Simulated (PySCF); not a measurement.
# C2H6Si (Si(vinyl)H3) at PBE/aug-cc-pVDZ

What is the vertical ionisation energy of C2H6Si (Si(vinyl)H3) at PBE/aug-cc-pVDZ? Input form: a Python script.

Program for the calculation: PySCF 2.14.0.

**1. The structure to begin with**

C2H6Si: 9 atoms, total charge 0, spin state singlet. SMILES: `[H][Si]([H])([H])C=C`. Geometry: relaxed at GFN2-xTB.

Bond lengths: Si1–C2 1.884 Å, C2–C3 1.324 Å, C2–H4 1.084 Å, C3–H5 1.079 Å, C3–H6 1.081 Å, Si1–H7 1.465 Å, Si1–H8 1.464 Å, Si1–H9 1.465 Å. Some angles: Si1–C2–C3 124.3°, Si1–C2–H4 117.8°, C3–C2–H4 117.9°, C2–Si1–H7 109.8°, C2–Si1–H8 108.5°, C2–Si1–H9 109.8°, C2–C3–H5 121.6°, C2–C3–H6 122.8°, H7–Si1–H8 109.8°, H7–Si1–H9 109.2°.

**2. A single-point energy at PBE/aug-cc-pVDZ**

job.py reads:

```python
from pyscf import gto, dft

mol = gto.Mole()
mol.atom = '''
Si    -0.176760     0.316070    -1.261420
C     -0.191950     0.308490     0.622900
C      0.365850    -0.631300     1.369960
H     -0.690650     1.127900     1.127610
H      0.875990    -1.474390     0.930930
H      0.342230    -0.611560     2.450050
H      1.205630     0.321280    -1.746530
H     -0.869240     1.519950    -1.725950
H     -0.861100    -0.876430    -1.767560
'''
mol.max_memory = 1860
mol.charge = 0
mol.basis = 'aug-cc-pvdz'
mol.verbose = 3
mol.build()

calc0 = dft.RKS(mol)
calc0.xc = 'pbe'
calc0.conv_tol = 1e-10
calc0.grids.level = 2
calc0.kernel()
if not calc0.converged:
    calc0 = calc0.newton().run(calc0.mo_coeff, calc0.mo_occ)

e_tot = calc0.e_tot
print('E = %.10f Eh' % e_tot)
```

Started as:

```console
$ OMP_NUM_THREADS=1 python job.py
```

Output:

```text
converged SCF energy = -369.006025704328
E = -369.0060257043 Eh
```

Wall time 9 s (1 thread of Arm Neoverse V1, shared host); peak memory 0.69 GiB.

**3. The doublet cation**

run.py reads:

```python
from pyscf import gto, dft

mol = gto.Mole()
mol.atom = '''
Si      -0.176760       0.316070      -1.261420
C       -0.191950       0.308490       0.622900
C        0.365850      -0.631300       1.369960
H       -0.690650       1.127900       1.127610
H        0.875990      -1.474390       0.930930
H        0.342230      -0.611560       2.450050
H        1.205630       0.321280      -1.746530
H       -0.869240       1.519950      -1.725950
H       -0.861100      -0.876430      -1.767560
'''
mol.spin = 1
mol.max_memory = 1860
mol.basis = 'aug-cc-pvdz'
mol.charge = 1
mol.verbose = 3
mol.build()

calc0 = dft.UKS(mol, xc='pbe')
calc0.conv_tol = 1e-10
calc0.grids.level = 2
calc0.kernel()
if not calc0.converged:
    calc0 = calc0.newton().run(calc0.mo_coeff, calc0.mo_occ)

e_final = calc0.e_tot
print('E(%s) = %.9f' % ('PBE', e_final))
```

Started as:

```console
$ OMP_NUM_THREADS=1 python run.py
```

Output:

```text
converged SCF energy = -368.638212412297  <S^2> = 0.75281178  2S+1 = 2.0028098
E(PBE) = -368.638212412
```

It took 16 s on 1 thread of Arm Neoverse V1, shared host; peak memory 0.69 GiB.

**4. Outcome**

Level: PBE/aug-cc-pVDZ.

| quantity | value |
| --- | --- |
| singlet C2H6Si: total energy | -369.00603 Eh |
| singlet C2H6Si: dipole moment | 0.55 D |
| singlet C2H6Si: HOMO energy | -6.81 eV |
| singlet C2H6Si: LUMO energy | -1.59 eV |
| singlet C2H6Si: HOMO–LUMO gap | 5.22 eV |
| doublet cation: total energy | -368.63821 Eh |
| doublet cation: HOMO energy (highest over α and β) | -13.79 eV |
| doublet cation: LUMO energy (lowest over α and β) | -13.15 eV |
| doublet cation: ⟨S²⟩ | 0.753 |
| vertical ionisation energy (to the doublet cation) | 10.009 eV |

In words: The vertical ionisation energy comes to 10.01 eV (966 kJ/mol). The negative HOMO energy of the first species, 6.81 eV, lies 3.20 eV below that difference. Mulliken charges (doublet cation) run from -0.66 on Si1 to +0.91 on C3; in a basis this large or diffuse they mean little.
